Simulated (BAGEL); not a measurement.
# C3H2O3 (vinylene carbonate) at HF/3-21G (density fitting with cc-pvqz-jkfit)

What is the vertical singlet–triplet gap of C3H2O3 (vinylene carbonate) at HF/3-21G (density fitting with cc-pvqz-jkfit)? 

The results are computed with BAGEL 1.2.2.

## Step 1: The system as given

The species is C3H2O3 (8 atoms), meant as a singlet with charge 0. SMILES: `O=c1occo1`. Geometry: relaxed at PBE0-D4/def2-TZVP.

Bond lengths: O1–C2 1.183 Å, C2–O3 1.360 Å, O3–C4 1.372 Å, C4–C5 1.324 Å, C2–O6 1.360 Å, C5–O6 1.372 Å, C4–H7 1.075 Å, C5–H8 1.075 Å. Some angles: O1–C2–O3 126.1°, O1–C2–O6 126.1°, O3–C2–O6 107.9°, C2–O3–C4 107.5°, O3–C4–C5 108.6°, C4–C5–O6 108.6°, C2–O6–C5 107.5°, O3–C4–H7 117.8°, C5–C4–H7 133.5°, C4–C5–H8 133.5°.

## Step 2: The energy at HF/3-21G (density fitting with cc-pvqz-jkfit)

Contents of hf.json:

```json
{ "bagel": [

{
  "title": "molecule",
  "basis": "3-21g",
  "df_basis": "cc-pvqz-jkfit",
  "angstrom": true,
  "geometry": [
    { "atom": "O", "xyz": [   -0.926590,   -0.356380,    2.272850 ] },
    { "atom": "C", "xyz": [   -0.484680,   -0.186450,    1.188930 ] },
    { "atom": "O", "xyz": [   -0.945040,   -0.749090,    0.039280 ] },
    { "atom": "C", "xyz": [   -0.157100,   -0.292550,   -0.986290 ] },
    { "atom": "C", "xyz": [    0.757190,    0.523330,   -0.485620 ] },
    { "atom": "O", "xyz": [    0.573900,    0.606370,    0.871060 ] },
    { "atom": "H", "xyz": [   -0.377540,   -0.637090,   -1.980570 ] },
    { "atom": "H", "xyz": [    1.559880,    1.091840,   -0.919630 ] }
  ]
},
{
  "title": "hf"
},
{
  "title": "print",
  "file": "orbitals.molden",
  "orbitals": true
}

]}
```

Launch:

```console
BAGEL_NUM_THREADS=1 BAGEL hf.json > hf.out
```

Output:

```text
* using 1 threads per process

  ===============================================================
  ===============================================================

  *** Geometry ***

  { "atom" : "O", "xyz" : [     -1.751001,     -0.673461,      4.295064 ] },
  { "atom" : "C", "xyz" : [     -0.915912,     -0.352339,      2.246752 ] },
  { "atom" : "O", "xyz" : [     -1.785867,     -1.415575,      0.074228 ] },
  { "atom" : "C", "xyz" : [     -0.296876,     -0.552839,     -1.863818 ] },
  { "atom" : "C", "xyz" : [      1.430882,      0.988950,     -0.917689 ] },
  { "atom" : "O", "xyz" : [      1.084514,      1.145873,      1.646065 ] },
  { "atom" : "H", "xyz" : [     -0.713447,     -1.203926,     -3.742735 ] },
  { "atom" : "H", "xyz" : [      2.947746,      2.063279,     -1.737849 ] },

  Number of auxiliary basis functions:      738

  Since a DF basis is specified, we compute 2- and 3-index integrals:
    o Being stored without compression. Storage requirement is 0.020 GB

  Number of basis functions:       58
  Number of electrons      :       44

    * METHOD: MOLECULE                             0.47

  *** RHF ***

  === Nuclear Repulsion ===
   230.7524244863

      * DIIS with orbital gradients will be used.

  === RHF iteration (3-21g) ===
      0       -337.23291061          0.02653873           0.08
      1       -337.35342872          0.01878817           0.07
      2       -337.42631968          0.00219883           0.08
      3       -337.42798536          0.00129000           0.09
      4       -337.42844353          0.00026655           0.08
      5       -337.42852761          0.00008778           0.08
      6       -337.42853538          0.00002617           0.08
      7       -337.42853579          0.00000606           0.07
      8       -337.42853581          0.00000186           0.07
      9       -337.42853582          0.00000073           0.08
     10       -337.42853582          0.00000022           0.08
     11       -337.42853582          0.00000005           0.08
     12       -337.42853582          0.00000003           0.08
     13       -337.42853582          0.00000001           0.07
     14       -337.42853582          0.00000001           0.08
    * SCF iteration converged.

    * Permanent dipole moment:
           (   -0.798691,    -0.307126,     1.959037) a.u.

    * METHOD: HF                                   1.31

    * METHOD: PRINT                                0.01

  ===============================================================
```

It took 2 s on 1 thread of Arm Neoverse V2, shared host; peak memory 0.11 GiB.

## Step 3: The triplet, same level

Contents of calc.json:

```json
{ "bagel" : [

{
  "title" : "molecule",
  "basis" : "3-21g",
  "df_basis" : "cc-pvqz-jkfit",
  "angstrom" : true,
  "geometry" : [
    { "atom" : "O", "xyz" : [      -0.926590,      -0.356380,       2.272850 ] },
    { "atom" : "C", "xyz" : [      -0.484680,      -0.186450,       1.188930 ] },
    { "atom" : "O", "xyz" : [      -0.945040,      -0.749090,       0.039280 ] },
    { "atom" : "C", "xyz" : [      -0.157100,      -0.292550,      -0.986290 ] },
    { "atom" : "C", "xyz" : [       0.757190,       0.523330,      -0.485620 ] },
    { "atom" : "O", "xyz" : [       0.573900,       0.606370,       0.871060 ] },
    { "atom" : "H", "xyz" : [      -0.377540,      -0.637090,      -1.980570 ] },
    { "atom" : "H", "xyz" : [       1.559880,       1.091840,      -0.919630 ] }
  ]
},

{ "title" : "uhf", "nopen" : 2 },

{ "title" : "print", "file" : "orbitals.molden", "orbitals" : true }

]}
```

Launch:

```console
BAGEL_NUM_THREADS=1 BAGEL calc.json > calc.out
```

Output:

```text
* using 1 threads per process

  ===============================================================
  ===============================================================

  *** Geometry ***

  { "atom" : "O", "xyz" : [     -1.751001,     -0.673461,      4.295064 ] },
  { "atom" : "C", "xyz" : [     -0.915912,     -0.352339,      2.246752 ] },
  { "atom" : "O", "xyz" : [     -1.785867,     -1.415575,      0.074228 ] },
  { "atom" : "C", "xyz" : [     -0.296876,     -0.552839,     -1.863818 ] },
  { "atom" : "C", "xyz" : [      1.430882,      0.988950,     -0.917689 ] },
  { "atom" : "O", "xyz" : [      1.084514,      1.145873,      1.646065 ] },
  { "atom" : "H", "xyz" : [     -0.713447,     -1.203926,     -3.742735 ] },
  { "atom" : "H", "xyz" : [      2.947746,      2.063279,     -1.737849 ] },

  Number of auxiliary basis functions:      738

  Since a DF basis is specified, we compute 2- and 3-index integrals:
    o Being stored without compression. Storage requirement is 0.020 GB

  Number of basis functions:       58
  Number of electrons      :       44

    * METHOD: MOLECULE                             0.47

  *** Open-shell HF ***

  === Nuclear Repulsion ===
   230.7524244863

      * DIIS with orbital gradients will be used.

  === UHF iteration (3-21g) ===
      0       -337.08649458          0.05244317           0.16
      1       -337.20949356          0.03870499           0.16
      2       -337.25142648          0.02753061           0.16
      3       -337.29319859          0.00201319           0.16
      4       -337.29402398          0.00095557           0.16
      5       -337.29438431          0.00040678           0.16
      6       -337.29447935          0.00011493           0.15
      7       -337.29450447          0.00005109           0.15
      8       -337.29451681          0.00002682           0.15
      9       -337.29452528          0.00002246           0.15
     10       -337.29453590          0.00001743           0.17
     11       -337.29454222          0.00001434           0.15
     12       -337.29454816          0.00000743           0.15
     13       -337.29454859          0.00000345           0.15
     14       -337.29454864          0.00000161           0.14
     15       -337.29454864          0.00000071           0.14
     16       -337.29454864          0.00000034           0.14
     17       -337.29454864          0.00000025           0.14
     18       -337.29454864          0.00000018           0.14
     19       -337.29454864          0.00000013           0.14
     20       -337.29454864          0.00000008           0.14
     21       -337.29454864          0.00000003           0.14
     22       -337.29454864          0.00000001           0.14
    * SCF iteration converged.

    * S^2 (UHF) is 2.0282

    * Permanent dipole moment:
           (   -0.701642,    -0.269810,     1.721007) a.u.

    * METHOD: UHF                                  3.57

    * METHOD: PRINT                                0.01

  ===============================================================
```

Wall time 4.5 s (1 thread of Arm Neoverse V2, shared host); peak memory 0.11 GiB.

## Step 4: Summary of results

Level: HF/3-21G (density fitting with cc-pvqz-jkfit).

| quantity | value |
| --- | --- |
| singlet: total energy | -337.42854 Eh |
| singlet: dipole moment | 5.43 D |
| singlet: HOMO energy | -10.22 eV |
| singlet: LUMO energy | 4.22 eV |
| singlet: HOMO–LUMO gap | 14.44 eV |
| triplet: total energy | -337.29455 Eh |
| triplet: dipole moment | 4.77 D |
| triplet: ⟨S²⟩ | 2.028 |
| vertical energy of the triplet above the singlet | 3.646 eV |

What this shows: At this shape the triplet lies 3.65 eV (84 kcal/mol) above the singlet.
